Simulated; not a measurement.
Input file:

```yaml
crystal:
  periodic: [false, false, false]
  atoms:
    - {symbol: Al, position_ang: [0.000000, -0.075183, 1.427166]}
    - {symbol: B, position_ang: [0.000000, 0.523760, -0.596061]}
    - {symbol: F, position_ang: [0.000000, -0.282645, -1.649481]}
    - {symbol: H, position_ang: [0.000000, 1.722317, -0.719901]}
basis:
  gaussian: {orbitals: cc-pVDZ}
total_charge: 1
magnetization: {spin_polarized: true, initial_magnetization: 1}
hamiltonian: {xc: {name: r2SCAN0}}
```

```sh
$ dft run in.yaml --threads 1 --pin off --events-out ev --progress --plain --max-ram 2393MiB
```

Roughly how long does this take on 1 thread of Arm Neoverse V1, shared host, and how much host memory?

7.5 s wall and 0.26 GiB.

```
484 factors; integrals over basis functions are off by at most 1.3e-3 eV
mean field evaluation 1: about -9976.1594 eV, gradient 5.6e1 eV
mean field evaluation 2: about -9632.7167 eV, gradient 1.7e2 eV
mean field evaluation 4: about -9993.5616 eV, gradient 1.7e1 eV
mean field evaluation 8: about -9995.0922 eV, gradient 3.7e-1 eV
mean field evaluation 16: about -9995.0945 eV, gradient 6.0e-4 eV
mean field evaluation 32: about -9993.5483 eV, gradient 1.0e0 eV
mean field -9995.09450643 eV, -367.3129481930 hartree, gradient 8.0e-5 eV, S^2 0.764497; 2 other end points of the search recorded, 0 dependent functions left out
reference -9995.09451623 eV, -367.3129485529 hartree; 14, 13 occupied and 37, 38 virtual orbitals, 484 factors
Total energy: -9995.09451623 eV, -367.3129485529 hartree
```
